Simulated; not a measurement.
Input file:

```yaml
crystal:
  periodic: [false, false, false]
  atoms:
    - {symbol: Mg, position_ang: [0.000000, 0.000000, 0.000000]}
    - {symbol: Mg, position_ang: [0.000000, 0.000000, 2.426000]}
basis:
  gaussian: {orbitals: "6-31++G**", fitting: {mean_field: def2-universal-jkfit}}
total_charge: -1
magnetization: {spin_polarized: false, initial_magnetization: 3}
correlation: {method: mp2, electrons: outside_noble_gas}
scf: {lower_state_search: off}
output: {forces: true}
```

```sh
$ dft run in.yaml --threads 1 --pin off --events-out ev --progress --plain --max-ram 2393MiB
```

The program prints:

```
these checks for a lower state are left out or cut short: starts, cluster_reference, orbital_swaps, neighbouring_geometries, increment
224 factors; integrals over basis functions are off by at most 3.1e-1 eV
mean field evaluation 1: about -10856.3023 eV, gradient 1.1e1 eV
mean field evaluation 2: about -10859.4069 eV, gradient 1.0e1 eV
mean field evaluation 4: about -10860.9199 eV, gradient 1.2e0 eV
mean field evaluation 8: about -10860.9530 eV, gradient 2.4e-1 eV
mean field evaluation 16: about -10860.9946 eV, gradient 1.3e-1 eV
mean field evaluation 32: about -10860.9979 eV, gradient 1.1e-2 eV
mean field -10860.99795677 eV, -399.1343130623 hartree, gradient 5.0e-9 eV, S^2 3.750000; 2 other end points of the search recorded, 0 dependent functions left out
10 core orbitals not correlated: weight in the atoms' cores, before any rotation towards them, 1.000 or more for the frozen orbitals, at most 0.000 for the correlated occupied ones
reference -10860.99795677 eV, -399.1343130623 hartree; 4, 1 occupied and 32, 35 virtual orbitals, 224 factors
second order -1.17277523 eV of doubles, -0.01937932 eV of singles
the calculation of the forces begins
Total energy: -10862.19011131 eV, -399.1781239338 hartree
Atom 0 at     0.000000     0.000000     0.000000 Å, force     0.000000    -0.000000    -2.400056 eV/Å
Atom 1 at     0.000000     0.000000     2.426000 Å, force    -0.000000     0.000000     2.400056 eV/Å
Dipole moment:     0.000000     0.000000    -0.000000 e Å
Checks for a lower state left out: starts, cluster_reference, orbital_swaps, neighbouring_geometries, increment
```

Forces (eV/Å):
```
Mg   0.000  0.000 -2.400
Mg   0.000  0.000  2.400
```

Ran on 1 thread of Arm Neoverse V1, shared host: 0.69 s wall, 0.07 GiB peak host memory.
